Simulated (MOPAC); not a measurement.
# RM1 run of C4H6O (SMILES C1=CCOC1)

What is the adiabatic ionisation energy of C4H6O at RM1? 

Program for the calculation: MOPAC 23.2.5.

8 further runs of the same task are left out: 8 set aside as unsound or not needed.

## Step 1: The molecule

C4H6O has 11 atoms, charge 0, and is taken as a singlet. SMILES: `C1=CCOC1`. All atoms were displaced at random from a relaxed shape. The run starts from this shape.

Bond lengths: C1–C2 1.325 Å, C2–C3 1.483 Å, C3–O4 1.412 Å, C1–C5 1.459 Å, O4–C5 1.415 Å, C1–H6 1.091 Å, C2–H7 1.105 Å, C3–H8 1.102 Å, C3–H9 1.126 Å, C5–H10 1.105 Å, C5–H11 1.116 Å. Some angles: C1–C2–C3 108.4°, C2–C1–C5 111.0°, C2–C3–O4 105.4°, C3–O4–C5 110.1°, C1–C5–O4 105.0°, C1–C2–H7 127.1°, C3–C2–H7 124.4°, C2–C1–H6 125.5°, C5–C1–H6 123.5°, C2–C3–H8 113.2°.

## Step 2: A structure relaxation at RM1

The input, job.mop:

```
PRECISE BONDS CYCLES=300 GNORM=0.02 DISP EF RM1 AUX(PRECISION=6) THREADS=1
C4H6O charge 0

C     -0.668642     0.798893    -0.320750
C     -0.771550     0.084681     0.790832
C      0.346559    -0.889250     0.827788
O      1.086959    -0.656139    -0.352206
C      0.493027     0.386618    -1.101894
H     -1.346178     1.597586    -0.624709
H     -1.538847     0.185964     1.580079
H      0.009249    -1.938484     0.838942
H      1.007414    -0.745034     1.727683
H      1.225307     1.197758    -1.268428
H      0.214656     0.001586    -2.111694
```

Launch:

```bash
$ mopac job.mop
```

job.out:

```text
MOPAC v23.2.5
RM1 CALCULATION RESULTS
[...]
 *  GNORM      - EXIT WHEN GRADIENT NORM DROPS BELOW 0.020
[...]
           Empirical Formula: C4 H6 O  =    11 atoms
      MOLECULAR POINT GROUP   :   Cs
[...]
 CYCLE:     1 TIME:   0.000 TIME LEFT:  2.00D  GRAD.:    78.265 HEAT: -19.78813
[...]
 CYCLE:    39 TIME:   0.000 TIME LEFT:  2.00D  GRAD.:     0.016 HEAT: -21.78375
[...]
     SCF FIELD WAS ACHIEVED
[...]
                              SUM =        -21.78375 KCAL/MOL = FINAL HEAT OF FORMATION
          TOTAL ENERGY            =       -901.99925 EV
          ELECTRONIC ENERGY       =      -3123.23834 EV
          CORE-CORE REPULSION     =       2221.23908 EV
          COSMO AREA              =        105.87 SQUARE ANGSTROMS
          COSMO VOLUME            =         91.44 CUBIC ANGSTROMS
          GRADIENT NORM           =          0.01586          =       0.00478 PER ATOM
          IONIZATION POTENTIAL    =          9.470807 EV
          HOMO LUMO ENERGIES (EV) =         -9.471  1.008
          NO. OF FILLED LEVELS    =         14
          MOLECULAR WEIGHT        =         70.0908         POINT GROUP:  Cs
[...]
                             CARTESIAN COORDINATES
   1    C       -0.701382964     0.823939235    -0.314815725
   2    C       -0.785438953     0.094819440     0.798522268
   3    C        0.352545633    -0.887231166     0.827411524
   4    O        1.098972634    -0.666889879    -0.356636942
   5    C        0.498328295     0.377056797    -1.103008946
   6    H       -1.349435492     1.620304136    -0.661031402
   7    H       -1.519700132     0.143603940     1.593831491
   8    H        0.011678293    -1.943842429     0.840843310
   9    H        1.022989222    -0.746573356     1.701209655
  10    H        1.245700388     1.185222548    -1.248278781
  11    H        0.234507157    -0.011928442    -2.108931937
           Empirical Formula: C4 H6 O  =    11 atoms
[...]
              NET ATOMIC CHARGES AND DIPOLE CONTRIBUTIONS
  ATOM NO.   TYPE          CHARGE      No. of ELECS.   s-Pop       p-Pop
    1          C          -0.170295        4.1703     1.20406     2.96623
    2          C          -0.170293        4.1703     1.20406     2.96623
    3          C           0.053226        3.9468     1.17093     2.77585
    4          O          -0.296697        6.2967     1.87921     4.41749
    5          C           0.053224        3.9468     1.17092     2.77585
    6          H           0.128916        0.8711     0.87108
    7          H           0.128916        0.8711     0.87108
    8          H           0.068256        0.9317     0.93174
    9          H           0.068246        0.9318     0.93175
   10          H           0.068241        0.9318     0.93176
   11          H           0.068260        0.9317     0.93174
 DIPOLE           X         Y         Z       TOTAL
 POINT-CHG.    -1.085     0.663     0.352     1.319
 HYBRID        -0.314     0.192     0.102     0.382
 SUM           -1.399     0.855     0.454     1.701
[...]
 * JOB ENDED NORMALLY *
[...]
```

It took 0.14 s on 1 thread of Arm Neoverse N1, shared host.

The path in brief:

```tsv
step	energy from the first frame kept (eV)	largest force (eV/Å)
0	0.0000	2.2836
2	-0.0663	0.6887
4	-0.0788	0.3068
6	-0.0842	0.2542
8	-0.0857	0.1256
10	-0.0864	0.0487
12	-0.0865	0.0272
14	-0.0865	0.0300
16	-0.0865	0.0096
18	-0.0865	0.0054
20	-0.0865	0.0048
22	-0.0865	0.0043
24	-0.0865	0.0074
26	-0.0865	0.0036
28	-0.0865	0.0023
30	-0.0865	0.0017
32	-0.0865	0.0012
34	-0.0865	0.0012
36	-0.0865	0.0007
38	-0.0865	0.0004
```

After the run. Bond lengths: C1–C2 1.333 Å, C2–C3 1.503 Å, C3–O4 1.417 Å, C1–C5 1.503 Å, O4–C5 1.417 Å, C1–H6 1.084 Å, C2–H7 1.084 Å, C3–H8 1.110 Å, C3–H9 1.110 Å, C5–H10 1.110 Å, C5–H11 1.110 Å. Some angles: C1–C2–C3 109.0°, C2–C1–C5 109.0°, C2–C3–O4 106.3°, C3–O4–C5 109.4°, C1–C5–O4 106.3°, C1–C2–H7 129.1°, C3–C2–H7 121.9°, C2–C1–H6 129.1°, C5–C1–H6 121.9°, C2–C3–H8 112.9°.

## Step 3: The doublet cation: a geometry optimisation at RM1

The input, input.mop:

```
RM1 UHF DISP DOUBLET GNORM=0.05 CYCLES=300 CHARGE=1 THREADS=1 AUX(PRECISION=6)
RM1 optimise

C -0.701383 1 0.823939 1 -0.314816 1
C -0.785439 1 0.094819 1 0.798522 1
C 0.352546 1 -0.887231 1 0.827412 1
O 1.098973 1 -0.666890 1 -0.356637 1
C 0.498328 1 0.377057 1 -1.103009 1
H -1.349435 1 1.620304 1 -0.661031 1
H -1.519700 1 0.143604 1 1.593831 1
H 0.011678 1 -1.943842 1 0.840843 1
H 1.022989 1 -0.746573 1 1.701210 1
H 1.245700 1 1.185223 1 -1.248279 1
H 0.234507 1 -0.011928 1 -2.108932 1
```

Launch:

```bash
$ mopac input.mop
```

input.out (excerpt; [...] marks lines left out):

```text
MOPAC v23.2.5
RM1 CALCULATION RESULTS
[...]
 *  GNORM      - EXIT WHEN GRADIENT NORM DROPS BELOW 0.050
[...]
           Empirical Formula: C4 H6 O  =    11 atoms
      MOLECULAR POINT GROUP   :   Cs
[...]
 CYCLE:     1 TIME:   0.008 TIME LEFT:  2.00D  GRAD.:   112.800 HEAT:  189.9984
[...]
 CYCLE:    31 TIME:   0.008 TIME LEFT:  2.00D  GRAD.:     0.044 HEAT:  186.4050
[...]
     SCF FIELD WAS ACHIEVED
[...]
                              SUM =        186.40502 KCAL/MOL = FINAL HEAT OF FORMATION
          TOTAL ENERGY            =       -892.97134 EV
          ELECTRONIC ENERGY       =      -3114.31154 EV
          CORE-CORE REPULSION     =       2221.34021 EV
          COSMO AREA              =        106.13 SQUARE ANGSTROMS
          COSMO VOLUME            =         91.40 CUBIC ANGSTROMS
          GRADIENT NORM           =          0.04411          =       0.01330 PER ATOM
          IONIZATION POTENTIAL    =         15.562791 EV
          ALPHA SOMO LUMO (EV)    =        -15.563 -5.909
          BETA  SOMO LUMO (EV)    =        -16.012 -8.538
          NO. OF ALPHA ELECTRONS  =         14
          NO. OF BETA  ELECTRONS  =         13
          MOLECULAR WEIGHT        =         70.0908         POINT GROUP:  C2v
[...]
                             CARTESIAN COORDINATES
[...]
              NET ATOMIC CHARGES AND DIPOLE CONTRIBUTIONS
  ATOM NO.   TYPE          CHARGE      No. of ELECS.   s-Pop       p-Pop
    1          C           0.007029        3.9930     1.23743     2.75554
    2          C           0.007029        3.9930     1.23743     2.75554
    3          C          -0.065352        4.0654     1.19014     2.87521
    4          O          -0.129917        6.1299     1.87906     4.25086
    5          C          -0.065382        4.0654     1.19013     2.87525
    6          H           0.195263        0.8047     0.80474
    7          H           0.195255        0.8047     0.80475
    8          H           0.214013        0.7860     0.78599
    9          H           0.214016        0.7860     0.78598
   10          H           0.214015        0.7860     0.78598
   11          H           0.214031        0.7860     0.78597
 DIPOLE           X         Y         Z       TOTAL
 POINT-CHG.    -1.659     1.013     0.538     2.018
 HYBRID        -0.189     0.116     0.061     0.230
 SUM           -1.848     1.129     0.600     2.247
[...]
 * JOB ENDED NORMALLY *
[...]
```

Wall time 0.14 s (1 thread of Arm Neoverse N1, shared host).

The path in brief:

```tsv
step	energy from the first frame kept (eV)	largest force (eV/Å)
0	0.0000	2.6152
2	-0.0576	2.7961
4	-0.1415	0.6806
6	-0.1508	0.2274
8	-0.1538	0.1306
10	-0.1552	0.1183
12	-0.1556	0.0508
14	-0.1557	0.0259
16	-0.1558	0.0101
18	-0.1558	0.0068
20	-0.1558	0.0064
22	-0.1558	0.0040
24	-0.1558	0.0088
26	-0.1558	0.0030
28	-0.1558	0.0023
30	-0.1558	0.0010
```

After the run. Bond lengths: C1–C2 1.389 Å, C2–C3 1.469 Å, C3–O4 1.403 Å, C1–C5 1.469 Å, O4–C5 1.403 Å, C1–H6 1.093 Å, C2–H7 1.093 Å, C3–H8 1.130 Å, C3–H9 1.130 Å, C5–H10 1.130 Å, C5–H11 1.130 Å. Some angles: C1–C2–C3 107.8°, C2–C1–C5 107.8°, C2–C3–O4 107.7°, C3–O4–C5 109.1°, C1–C5–O4 107.7°, C1–C2–H7 128.0°, C3–C2–H7 124.3°, C2–C1–H6 128.0°, C5–C1–H6 124.3°, C2–C3–H8 114.8°.

## Step 4: What came out

At RM1:

| quantity | value |
| --- | --- |
| run 1, RM1: total energy at the end | -33.14786 Eh |
| run 1, RM1: dipole moment | 1.70 D |
| run 1, RM1: HOMO energy | -9.47 eV |
| run 1, RM1: LUMO energy | 1.01 eV |
| run 1, RM1: HOMO–LUMO gap | 10.48 eV |
| run 1, RM1: heat of formation | -21.8 kcal/mol |
| doublet cation: total energy at the end | -32.81609 Eh |
| doublet cation: HOMO energy (over α and β) | -15.56 eV |
| doublet cation: LUMO energy (over α and β) | -8.54 eV |
| doublet cation: heat of formation | 186.4 kcal/mol |
| doublet cation: ⟨S²⟩ | 0.758 |
| adiabatic ionisation energy (to the doublet cation, no zero-point term) | 9.028 eV |

In words: The adiabatic ionisation energy (to the doublet cation, no zero-point term) is 9.03 eV (208 kcal/mol). The optimisation (run 1, RM1) took 38 steps and changed the energy by -0.087 eV. The optimisation (doublet cation) took 30 steps and changed the energy by -0.156 eV.
